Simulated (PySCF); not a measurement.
Species: C3H3O (doublet state).
SMILES: `C=[C]C=O`

Method: PBE0-D3(BJ)/def2-SVP geometry optimisation, gas phase (PySCF).

Masses are those of the commonest isotopes; rigid-rotor values at the optimised geometry. 

(1) Give the principal moments of inertia and the rotational constants in cm⁻¹.

(2) Classify the top.

(3) What does the inertial defect say?

(4) Which types of transition are allowed, and where do some lines up to J = 4 fall?

(5) Estimate the classical rotational partition function at 25 K and 298.15 K.

Results:

(1) Ia = 9.65, Ib = 112.13, Ic = 118.25 u·Å²; 505379 MHz·u·Å²/I gives 52365, 4507 and 4274 MHz, that is A = 1.74672, B = 0.15034, C = 0.14256 cm⁻¹.

(2) A near-prolate asymmetric top; Ray's κ = -0.990.

(3) Not planar: Δ = Ic − Ia − Ib = -3.53 u·Å². For a rigid frame Δ = −2 Σ m c², so Σ m c² = 1.77 u·Å² lies off the ab plane, practically all of it from hydrogen. The atom farthest from that plane is 0.94 Å away.

(4) The dipole components are |μa| = 2.93 D, |μb| = 1.23 D, |μc| = 0.00 D; the mirror of this Cs structure is the ab plane, so μc vanishes by symmetry (the 0.01 D computed is a residue) and there are no c-type lines. The squared components, which scale the intensities, stand as 1.00 : 0.18 (a : b). Some lines, for components of 0.1 D or more:

```json
{"type": "a", "branch": "Q", "J(Ka,Kc)": "2(1,1) ← 2(1,2)", "MHz": "700", "lower level (cm⁻¹)": "2.467"}
{"type": "a", "branch": "Q", "J(Ka,Kc)": "4(1,3) ← 4(1,4)", "MHz": "2332", "lower level (cm⁻¹)": "4.490"}
{"type": "a", "branch": "R", "J(Ka,Kc)": "2(0,2) ← 1(0,1)", "MHz": "17561", "lower level (cm⁻¹)": "0.293"}
{"type": "a", "branch": "R", "J(Ka,Kc)": "3(1,3) ← 2(1,2)", "MHz": "25992", "lower level (cm⁻¹)": "2.467"}
{"type": "a", "branch": "R", "J(Ka,Kc)": "3(2,1) ← 2(2,0)", "MHz": "26346", "lower level (cm⁻¹)": "7.280"}
{"type": "a", "branch": "R", "J(Ka,Kc)": "4(2,3) ← 3(2,2)", "MHz": "35122", "lower level (cm⁻¹)": "8.158"}
{"type": "a", "branch": "R", "J(Ka,Kc)": "4(2,2) ← 3(2,1)", "MHz": "35131", "lower level (cm⁻¹)": "8.159"}
{"type": "b", "branch": "Q", "J(Ka,Kc)": "1(1,0) ← 1(0,1)", "MHz": "48092", "lower level (cm⁻¹)": "0.293"}
{"type": "b", "branch": "R", "J(Ka,Kc)": "3(1,3) ← 2(0,2)", "MHz": "73618", "lower level (cm⁻¹)": "0.879"}
{"type": "b", "branch": "R", "J(Ka,Kc)": "4(1,4) ← 3(0,3)", "MHz": "81934", "lower level (cm⁻¹)": "1.757"}
{"type": "b", "branch": "Q", "J(Ka,Kc)": "3(2,1) ← 3(1,2)", "MHz": "143231", "lower level (cm⁻¹)": "3.381"}
{"type": "b", "branch": "Q", "J(Ka,Kc)": "2(2,1) ← 2(1,2)", "MHz": "144275", "lower level (cm⁻¹)": "2.467"}
{"type": "b", "branch": "R", "J(Ka,Kc)": "3(2,2) ← 2(1,1)", "MHz": "169918", "lower level (cm⁻¹)": "2.491"}
{"type": "b", "branch": "Q", "J(Ka,Kc)": "3(3,0) ← 3(2,1)", "MHz": "239872", "lower level (cm⁻¹)": "8.159"}
{"type": "b", "branch": "R", "J(Ka,Kc)": "3(3,1) ← 2(2,0)", "MHz": "266218", "lower level (cm⁻¹)": "7.280"}
{"type": "b", "branch": "R", "J(Ka,Kc)": "4(3,1) ← 3(2,2)", "MHz": "275001", "lower level (cm⁻¹)": "8.158"}
{"type": "b", "branch": "Q", "J(Ka,Kc)": "4(4,0) ← 4(3,1)", "MHz": "335824", "lower level (cm⁻¹)": "17.332"}
{"type": "b", "branch": "R", "J(Ka,Kc)": "4(4,1) ← 3(3,0)", "MHz": "370949", "lower level (cm⁻¹)": "16.160"}
```

(5) Point group Cs, symmetry number σ = 1; q = (√π/σ)·√((kT/h)³/(ABC)), k/h = 20836.6 MHz/K: 664 at 25 K, 27300 at 298.15 K.

For this open shell read J as N, the rotation without spin; fine and hyperfine splittings come on top. Not checked by PBE0-D3(BJ)/def2-SVP frequencies. ⟨S²⟩ = 0.777 (exact for a doublet: 0.75). Zero-point vibration and centrifugal distortion are left out.

On x86-64 server, one thread, no GPU, shared host, this took 16 s. These figures are those of the optimisation.
